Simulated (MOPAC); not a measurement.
# AlH2O2 (SMILES [OH][Al][OH]): PM7

What is the adiabatic ionisation energy of AlH2O2 at PM7? 

The calculation is run with MOPAC 23.2.5.

14 further runs of the same task are left out: 14 set aside as unsound or not needed.

**1. The molecule**

AlH2O2: 5 atoms, total charge 0, spin state doublet. As SMILES, `[OH][Al][OH]`. All atoms were displaced at random from a relaxed shape. The run starts from this shape.

Bond lengths: O1–Al2 1.710 Å, Al2–O3 1.709 Å, O1–H4 0.977 Å, O3–H5 0.958 Å. Angles: O1–Al2–O3 118.3°, Al2–O1–H4 123.5°, Al2–O3–H5 122.6°.

**2. A structure relaxation at PM7**

job.mop reads:

```
PM7 GNORM=0.01 CHARGE=0 DISP GRADIENTS CYCLES=300 UHF DOUBLET PRECISE AUX(PRECISION=6) T=10M THREADS=1
AlH2O2

O     -1.584962    -0.327284    -0.222149
Al     0.023778    -0.834012     0.059612
O      1.242464     0.359461     0.171683
H     -1.839047     0.604506    -0.371318
H      2.163199     0.143595     0.324521
```

The run is started by

```
$ mopac job.mop
```

job.out:

```text
MOPAC v23.2.5
PM7 CALCULATION RESULTS
[...]
 *  GNORM      - EXIT WHEN GRADIENT NORM DROPS BELOW 0.010
[...]
           Empirical Formula: H2 O2 Al  =     5 atoms
      MOLECULAR POINT GROUP   :   Cs
[...]
 CYCLE:     1 TIME:   0.008 TIME LEFT: 10.00M  GRAD.:    37.846 HEAT: -120.7768
[...]
 CYCLE:    33 TIME:   0.004 TIME LEFT: 10.00M  GRAD.:     0.008 HEAT: -135.7222
[...]
     SCF FIELD WAS ACHIEVED
[...]
                              SUM =       -135.72220 KCAL/MOL = FINAL HEAT OF FORMATION
          TOTAL ENERGY            =       -685.13715 EV
          ELECTRONIC ENERGY       =      -1340.25205 EV
          CORE-CORE REPULSION     =        655.11490 EV
          COSMO AREA              =         90.90 SQUARE ANGSTROMS
          COSMO VOLUME            =         74.83 CUBIC ANGSTROMS
          GRADIENT NORM           =          0.00780          =       0.00349 PER ATOM
          IONIZATION POTENTIAL    =          8.858033 EV
          ALPHA SOMO LUMO (EV)    =         -8.858  0.879
          BETA  SOMO LUMO (EV)    =        -13.665  1.874
          NO. OF ALPHA ELECTRONS  =          9
          NO. OF BETA  ELECTRONS  =          8
          MOLECULAR WEIGHT        =         60.9961         POINT GROUP:  C2v
[...]
                             CARTESIAN COORDINATES
   1    O       -1.638885287    -0.247454586    -0.248754627
   2   Al       -0.024692618    -0.595589539     0.034811708
   3    O        1.488102483     0.097266897     0.231337284
   4    H       -2.520081999    -0.146860985    -0.397494271
   5    H        2.331184755     0.387949954     0.347340388
           Empirical Formula: H2 O2 Al  =     5 atoms
      MOLECULAR POINT GROUP   :   C2v
[...]
              NET ATOMIC CHARGES AND DIPOLE CONTRIBUTIONS
  ATOM NO.   TYPE          CHARGE      No. of ELECS.   s-Pop       p-Pop       d-Pop
    1          O          -0.588095        6.5881     1.56918     5.01891
    2         Al           0.417323        2.5827     0.83760     1.12847     0.61661
    3          O          -0.588092        6.5881     1.56918     5.01891
    4          H           0.379433        0.6206     0.62057
    5          H           0.379431        0.6206     0.62057
 DIPOLE           X         Y         Z       TOTAL
 POINT-CHG.     0.032    -0.330     0.028     0.333
 HYBRID        -0.176     1.808    -0.151     1.823
 SUM           -0.144     1.478    -0.124     1.490
[...]
                    (S**2)  =    0.751794
[...]
 * JOB ENDED NORMALLY *
[...]
```

It took 0.16 s on 1 thread of Arm Neoverse N1, shared host.

The path in brief:

```tsv
step	energy from the first frame kept (eV)	largest force (eV/Å)
0	0.0000	0.9473
2	-0.0563	0.7485
4	-0.2076	0.7468
6	-0.2561	0.8819
8	-0.3172	2.0815
10	-0.4320	1.1821
12	-0.5156	0.4409
14	-0.5590	0.4311
16	-0.5836	0.3919
18	-0.6245	0.3533
20	-0.6374	0.2929
22	-0.6451	0.1234
24	-0.6473	0.0909
26	-0.6480	0.0263
28	-0.6481	0.0034
30	-0.6481	0.0007
32	-0.6481	0.0002
```

After the run. Bond lengths: O1–Al2 1.675 Å, Al2–O3 1.675 Å, O1–H4 0.899 Å, O3–H5 0.899 Å. Angles: O1–Al2–O3 143.5°, Al2–O1–H4 174.4°, Al2–O3–H5 174.4°.

**3. The singlet cation: a structure relaxation at PM7**

alh2o2.mop reads:

```
PM7 CHARGE=1 GNORM=0.05 SINGLET DISP CYCLES=300 AUX(PRECISION=6) THREADS=1
AlH2O2 optimise

O     -1.638885 +1    -0.247455 +1    -0.248755 +1
Al    -0.024693 +1    -0.595590 +1     0.034812 +1
O      1.488102 +1     0.097267 +1     0.231337 +1
H     -2.520082 +1    -0.146861 +1    -0.397494 +1
H      2.331185 +1     0.387950 +1     0.347340 +1
```

The run is started by

```
$ mopac alh2o2.mop
```

alh2o2.out:

```text
MOPAC v23.2.5
PM7 CALCULATION RESULTS

 *  PM7        - The PM7 Hamiltonian to be used
 *  SINGLET    - SPIN STATE DEFINED AS A SINGLET
 *
 *
 *
 *                 CHARGE ON SYSTEM = +1
 *
 *
 *
 *  THREADS=1  - MULTI-THREADING NOT USED
 *  CYCLES=    - DO A MAXIMUM OF 300 STEPS
 *  GNORM      - EXIT WHEN GRADIENT NORM DROPS BELOW 0.050
 *  AUX        - OUTPUT AUXILIARY INFORMATION
 *  DISP       - PRINT DISPERSION AND HYDROGEN BOND ENERGIES
PM7 CHARGE=1 GNORM=0.05 SINGLET DISP CYCLES=300 AUX(PRECISION=6) THREADS=1
 AlH2O2 optimise

   ATOM   CHEMICAL          X               Y               Z
  NUMBER   SYMBOL      (ANGSTROMS)     (ANGSTROMS)     (ANGSTROMS)

     1       O         -1.63888500  *  -0.24745500  *  -0.24875500  *
     2      Al         -0.02469300  *  -0.59559000  *   0.03481200  *
     3       O          1.48810200  *   0.09726700  *   0.23133700  *
     4       H         -2.52008200  *  -0.14686100  *  -0.39749400  *
     5       H          2.33118500  *   0.38795000  *   0.34734000  *

          CARTESIAN COORDINATES

    NO.       ATOM           X           Y           Z

     1         O         -1.6389     -0.2475     -0.2488
     2        Al         -0.0247     -0.5956      0.0348
     3         O          1.4881      0.0973      0.2313
     4         H         -2.5201     -0.1469     -0.3975
     5         H          2.3312      0.3880      0.3473

           Empirical Formula: H2 O2 Al  =     5 atoms

      MOLECULAR POINT GROUP   :   C2v

 SINGLET STATE CALCULATION

      RHF CALCULATION, NO. OF DOUBLY OCCUPIED LEVELS = 8

          Geometry optimization using EF

          DIAGONAL MATRIX USED AS START HESSIAN

 CYCLE:     1 TIME:   0.000 TIME LEFT:  2.00D  GRAD.:   205.784 HEAT:  28.73339
 CYCLE:     2 TIME:   0.004 TIME LEFT:  2.00D  GRAD.:   204.681 HEAT:  24.82202
 CYCLE:     3 TIME:   0.000 TIME LEFT:  2.00D  GRAD.:    38.826 HEAT:  16.62502
 CYCLE:     4 TIME:   0.004 TIME LEFT:  2.00D  GRAD.:    29.642 HEAT:  16.49803
 CYCLE:     5 TIME:   0.004 TIME LEFT:  2.00D  GRAD.:     4.416 HEAT:  16.32844
 CYCLE:     6 TIME:   0.000 TIME LEFT:  2.00D  GRAD.:     4.048 HEAT:  16.30106
 CYCLE:     7 TIME:   0.004 TIME LEFT:  2.00D  GRAD.:     5.385 HEAT:  16.24421
 CYCLE:     8 TIME:   0.000 TIME LEFT:  2.00D  GRAD.:     6.727 HEAT:  16.17629
 CYCLE:     9 TIME:   0.000 TIME LEFT:  2.00D  GRAD.:     6.218 HEAT:  16.03409
 CYCLE:    10 TIME:   0.004 TIME LEFT:  2.00D  GRAD.:     7.345 HEAT:  15.89870
 CYCLE:    11 TIME:   0.000 TIME LEFT:  2.00D  GRAD.:     2.340 HEAT:  15.86482
 CYCLE:    12 TIME:   0.004 TIME LEFT:  2.00D  GRAD.:     1.821 HEAT:  15.84377
 CYCLE:    13 TIME:   0.000 TIME LEFT:  2.00D  GRAD.:     1.284 HEAT:  15.83048
 CYCLE:    14 TIME:   0.004 TIME LEFT:  2.00D  GRAD.:     1.589 HEAT:  15.81808
 CYCLE:    15 TIME:   0.000 TIME LEFT:  2.00D  GRAD.:     0.957 HEAT:  15.81350
 CYCLE:    16 TIME:   0.004 TIME LEFT:  2.00D  GRAD.:     1.017 HEAT:  15.81077
 CYCLE:    17 TIME:   0.000 TIME LEFT:  2.00D  GRAD.:     0.496 HEAT:  15.81024
 CYCLE:    18 TIME:   0.004 TIME LEFT:  2.00D  GRAD.:     0.448 HEAT:  15.80978
 CYCLE:    19 TIME:   0.000 TIME LEFT:  2.00D  GRAD.:     0.254 HEAT:  15.80922
 CYCLE:    20 TIME:   0.004 TIME LEFT:  2.00D  GRAD.:     0.079 HEAT:  15.80929
 CYCLE:    21 TIME:   0.000 TIME LEFT:  2.00D  GRAD.:     0.066 HEAT:  15.80920
 CYCLE:    22 TIME:   0.004 TIME LEFT:  2.00D  GRAD.:     0.047 HEAT:  15.80903

     GRADIENT =  0.04692 IS LESS THAN CUTOFF =  0.05000

 -------------------------------------------------------------------------------
 PM7 CHARGE=1 GNORM=0.05 SINGLET DISP CYCLES=300 AUX(PRECISION=6) THREADS=1
 AlH2O2 optimise

     GEOMETRY OPTIMISED USING EIGENVECTOR FOLLOWING (EF).
     SCF FIELD WAS ACHIEVED

                              PM7 CALCULATION

          FINAL HEAT OF FORMATION =         15.80903 KCAL/MOL =      66.14497 KJ/MOL

          TOTAL ENERGY            =     -15648.11008 KCAL/MOL = ELECTRONIC ENERGY + CORE-CORE REPULSION
          ENERGY OF ATOMS         =      15664.02212 KCAL/MOL
                              SUM =         15.91204 KCAL/MOL
          DISPERSION ENERGY       =         -0.10302 KCAL/MOL
                              SUM =         15.80903 KCAL/MOL = FINAL HEAT OF FORMATION

          TOTAL ENERGY            =       -678.56628 EV
          ELECTRONIC ENERGY       =      -1342.46320 EV
          CORE-CORE REPULSION     =        663.89692 EV
          COSMO AREA              =         90.12 SQUARE ANGSTROMS
          COSMO VOLUME            =         73.90 CUBIC ANGSTROMS

          GRADIENT NORM           =          0.04692          =       0.02098 PER ATOM
          IONIZATION POTENTIAL    =         19.617696 EV
          HOMO LUMO ENERGIES (EV) =        -19.618 -4.243
          NO. OF FILLED LEVELS    =          8
          MOLECULAR WEIGHT        =         60.9961         POINT GROUP:  D2h

          MOLECULAR DIMENSIONS (Angstroms)

            Atom       Atom       Distance
            H     5    H     4     5.06993
            H     4   Al     2     0.15278
            O     3    O     1     0.00017

          SCF CALCULATIONS        =         24

          WALL-CLOCK TIME         =      0.055 SECONDS
          COMPUTATION TIME        =      0.054 SECONDS

   ATOM   CHEMICAL          X               Y               Z
  NUMBER   SYMBOL      (ANGSTROMS)     (ANGSTROMS)     (ANGSTROMS)

     1       O         -1.62863796  *  -0.37493268  *  -0.23857471  *
     2      Al         -0.05380093  *  -0.29668023  *   0.00971591  *
     3       O          1.50266446  *  -0.03006573  *   0.24251190  *
     4       H         -2.55940120  *  -0.41946656  *  -0.38551424  *
     5       H          2.42226153  *   0.12922302  *   0.38012313  *

                             CARTESIAN COORDINATES

   1    O       -1.628637960    -0.374932676    -0.238574712
   2   Al       -0.053800929    -0.296680231     0.009715915
   3    O        1.502664462    -0.030065725     0.242511897
   4    H       -2.559401198    -0.419466557    -0.385514243
   5    H        2.422261530     0.129223016     0.380123134

           Empirical Formula: H2 O2 Al  =     5 atoms

      MOLECULAR POINT GROUP   :   D2h

                  EIGENVALUES
 -37.44123 -36.23099 -25.05253 -23.92663 -22.17473 -22.12349 -19.64231 -19.61770
  -4.24252  -4.14198  -3.74429  -2.57635  -0.72519   0.68080   7.93700   7.93708
  10.80790  10.87452  15.31702

              NET ATOMIC CHARGES AND DIPOLE CONTRIBUTIONS

  ATOM NO.   TYPE          CHARGE      No. of ELECS.   s-Pop       p-Pop       d-Pop
    1          O          -0.369058        6.3691     1.54489     4.82417
    2         Al           0.890721        2.1093     0.11831     1.09463     0.89634
    3          O          -0.369063        6.3691     1.54490     4.82416
    4          H           0.423693        0.5763     0.57631
    5          H           0.423707        0.5763     0.57629
 DIPOLE           X         Y         Z       TOTAL
 POINT-CHG.    -0.002     0.022    -0.002     0.022
 HYBRID         0.042    -0.429     0.035     0.432
 SUM            0.040    -0.407     0.034     0.411

          ATOMIC ORBITAL ELECTRON POPULATIONS

     Atom    s        px        py        pz      x^2-y^2     xz        z^2       yz        xy
    1  O   1.54489   1.42931   1.70028   1.69458
    2 Al   0.11831   0.48911   0.30174   0.30378   0.22578   0.28693   0.08519   0.01126   0.28717
    3  O   1.54490   1.43689   1.69172   1.69555
    4  H   0.57631
    5  H   0.57629

 *                    *
 * JOB ENDED NORMALLY *
 *                    *

 TOTAL JOB TIME:             0.06 SECONDS

 == MOPAC DONE ==
```

Wall time 0.08 s (1 thread of Arm Neoverse N1, shared host).

Step by step:

```tsv
step	energy from the first frame kept (eV)	largest force (eV/Å)
0	0.0000	5.6229
1	-0.1696	6.3548
2	-0.5251	1.2542
3	-0.5306	0.9796
4	-0.5379	0.1136
5	-0.5391	0.1141
6	-0.5416	0.1417
7	-0.5445	0.1835
8	-0.5507	0.1552
9	-0.5566	0.1802
10	-0.5580	0.0654
11	-0.5589	0.0439
12	-0.5595	0.0266
13	-0.5601	0.0447
14	-0.5603	0.0252
15	-0.5604	0.0296
16	-0.5604	0.0133
17	-0.5604	0.0129
18	-0.5604	0.0086
19	-0.5604	0.0023
20	-0.5604	0.0017
21	-0.5605	0.0016
```

After the run. Bond lengths: O1–Al2 1.596 Å, Al2–O3 1.596 Å, O1–H4 0.943 Å, O3–H5 0.943 Å. Angles: O1–Al2–O3 173.2°, Al2–O1–H4 179.9°, Al2–O3–H5 179.9°.

**4. Outcome**

Level: PM7.

| quantity | value |
| --- | --- |
| run 1, PM7: total energy at the end | -25.17833 Eh |
| run 1, PM7: dipole moment | 1.49 D |
| run 1, PM7: HOMO energy (over α and β) | -8.86 eV |
| run 1, PM7: LUMO energy (over α and β) | 0.88 eV |
| run 1, PM7: dispersion energy | -0.44 kJ/mol |
| run 1, PM7: heat of formation | -135.7 kcal/mol |
| run 1, PM7: ⟨S²⟩ | 0.752 |
| singlet cation: total energy at the end | -24.93685 Eh |
| singlet cation: HOMO energy | -19.62 eV |
| singlet cation: LUMO energy | -4.24 eV |
| singlet cation: HOMO–LUMO gap | 15.37 eV |
| singlet cation: dispersion energy | -0.43 kJ/mol |
| singlet cation: heat of formation | 15.8 kcal/mol |
| adiabatic ionisation energy (to the singlet cation, no zero-point term) | 6.571 eV |

What this shows: The adiabatic ionisation energy (to the singlet cation, no zero-point term) is 6.57 eV (152 kcal/mol). The optimisation (run 1, PM7) took 32 steps and changed the energy by -0.648 eV. The optimisation (singlet cation) took 21 steps and changed the energy by -0.560 eV.
